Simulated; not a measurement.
**Relaxing Ga₂Re**

Theory: DFT PBE, scalar-relativistic, plane waves, PAW. Cutoff 420 eV, Γ-centred k mesh, Gaussian smearing, no spin polarisation in the final step.

Ga₂Re was placed on the cubic Laves (C15) structure type (Fd-3m, No. 227), with Re in place of Mg, Ga in place of Cu, at a guessed volume.

```yaml
crystal:
  lattice:
    - [0.00000, 3.68253, 3.68253]
    - [3.68253, 0.00000, 3.68253]
    - [3.68253, 3.68253, 0.00000]
  atoms:
    - { symbol: Ga, position: [0.62500, 0.62500, 0.62500] }
    - { symbol: Ga, position: [0.12500, 0.62500, 0.62500] }
    - { symbol: Ga, position: [0.62500, 0.62500, 0.12500] }
    - { symbol: Ga, position: [0.62500, 0.12500, 0.62500] }
    - { symbol: Re, position: [0.00000, 0.00000, 0.00000] }
    - { symbol: Re, position: [0.25000, 0.25000, 0.25000] }
```

Cell and atoms relax at zero pressure; the relaxation can't lower the symmetry of the start. After a coarse first stage the cell is made exact in the group found at 0.06 Å.

Formation energies are uncorrected and refer to the elements' standard structures at the same level.

Question: Which crystal results?

Answer: It keeps Fd-3m (No. 227). The result has the cubic Laves (C15) structure. Conventional cell: a = 7.074 Å. Around Ga lie 6 Ga at 2.50 Å and 6 Re at 2.93 Å; Re has 12 Ga at 2.93 Å and 4 Re at 3.06 Å.

```
Ga Re
1.0
     0.00000    3.53718    3.53718
     3.53718    0.00000    3.53718
     3.53718    3.53718    0.00000
Ga Re
4 2
Direct
  0.62500 0.62500 0.62500
  0.12500 0.62500 0.62500
  0.62500 0.62500 0.12500
  0.62500 0.12500 0.62500
  0.00000 0.00000 0.00000
  0.25000 0.25000 0.25000
```

Question: What are its volume, energy, density and gap?

Answer: The volume per atom is 14.75 Å³. The density is 12.22 g/cm³ and the energy over the elements is 0.70 eV/atom. The gap on the 10×10×10 mesh is 0 eV (a metal).

The final run used a 10×10×10 mesh on its 6-atom cell and 0.10 eV smearing. For metals, differences of a few meV/atom aren't resolved. Spin–orbit coupling is left out. Symmetry constrained the relaxation, so the result can be a saddle point. The steps took about 80 core-seconds in all.

Cost: 3 runs of about 1.4 core-minutes in all, on Arm Neoverse V1 (shared hosts).